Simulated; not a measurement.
The Al1–H2 bond of AlH3 (SMILES [AlH3]) is stretched (multiplicity 1, the rest rigid).
Geometry at rest (charge 0, multiplicity 1):
```xyz
4

Al     0.000     0.000     0.000
H      1.573    -0.146    -0.002
H     -0.913    -1.289     0.001
H     -0.660     1.436     0.001
```

Frozen-core correlation.

Programs: an electronic-structure code with Gaussian orbitals. Values without a source in brackets are computed.

FIC-MRCISD+Q on CASSCF(2,2)/cc-pV(T+d)Z, total energies (hartree):

| R (Å) | CASSCF | MRCISD | weight c² of the reference |
|---|---|---|---|
| 1.580 | -243.659519 | -243.760323 | 0.94380 |
| 2.765 | -243.575862 | -243.665695 | 0.94424 |
| 5.056 | -243.536654 | -243.622063 | 0.94438 |

Task: Add the Davidson correction (E_MRCISD − E_CASSCF)(1 − c²)/c² and give the energies above the first point at the three levels.

Result: 
Corrections (hartree): -0.006002, -0.005305, -0.005030. Above the first point (kcal/mol):
- R = 2.765 Å: CASSCF 52.5, MRCISD 59.4, with the correction 59.8
- R = 5.056 Å: CASSCF 77.1, MRCISD 86.8, with the correction 87.4
